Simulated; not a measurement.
Basis-set extrapolation for C4H9NO, SMILES `CC(C)C(N)=O` (PBE0-D4/def2-TZVP geometry, frozen core). Multiplicity 1, RHF reference.

```json
{"": "HF", "def2-TZVPP": "-286.166319", "def2-QZVPP": "-286.179529"}
{"": "MP2 correlation", "def2-TZVPP": "-1.124232", "def2-QZVPP": "-1.201004"}
{"": "CCSD(T) correlation", "def2-TZVPP": "-1.213507", "def2-QZVPP": "not run"}
```

Energies in hartree. Use E(X) = E(∞) + A·exp(−7.88·√X) for Hartree–Fock and E(X) = E(∞) + B·X^(−2.97) for correlation, with X = 3 and 4, and add CCSD(T) minus MP2 of the smaller set to the MP2 limit.

**Question.** What is the CCSD(T) energy at the basis-set limit?

**Answer.** HF limit: -286.179529 + (-0.013210) × 0.13774 = -286.18135. MP2 limit: -1.201004 + (-0.076772) × 0.74074 = -1.25787. Higher-order term: -1.213507 − (-1.124232) = -0.08927. Total: -287.52849 hartree, 4.05 eV below CCSD(T)/def2-TZVPP.

Wall times of runs on this molecule (15 atoms): PBE0-D4/def2-TZVPP single point, 1.9 s; PBE0-D4/def2-TZVP vibrational analysis, 82 s. They ran on one NVIDIA H100 GPU, with 2 threads of AMD EPYC 7R13. The hosts and some GPUs were shared, so the times are rough. The program was a development build.
